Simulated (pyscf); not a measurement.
Elementary routes open to `[NH2][NH][AlH2]` in the gas phase (singlet surface):
A. `[NH2][N]=[AlH]` + `[H][H]` (H–N, Al–H broken; H–H formed)
B. `[NH2][AlH][NH2]` (N–N, Al–H broken; Al–N, H–N formed)

Optimised with ωB97X-D3(BJ)/def2-SVP in PySCF.

Problem. Rank the routes by free-energy barrier at 900 K, lowest first, for ωB97M-D3(BJ)/def2-TZVP energies (ideal gas, 1 atm, RRHO with modes under 100 cm⁻¹ raised to 100, one conformer, R ln 2 for chiral ones without a mode under 150 cm⁻¹).

Solution. B (253.6 kJ/mol), A (293.8 kJ/mol)

Route B is the fastest of these, ahead of the next by 40.2 kJ/mol. The most stable products are those of B (ΔG = -265.8 kJ/mol), so kinetics and thermodynamics agree. At 298 K B is still the fastest. A: On the reactant side the descent ends in a point that may be a rotor saddle (no frequency run), 9.1 kJ/mol over the lowest minimum found and 318.1 kJ/mol under the saddle at ωB97X-D3(BJ)/def2-TZVP. Under both lies a degenerate rearrangement, in which AlH₂ and an H swap nitrogens and the reactant H₂N–NH–AlH₂ forms again (barrier +195.2 kJ/mol at ωB97M-D3(BJ)/def2-TZVP). Only these routes are compared; each barrier is that of the saddle found, and lower ones may exist. 3 of the closed-shell references are unstable towards spin polarisation; treat their single-reference values with care.
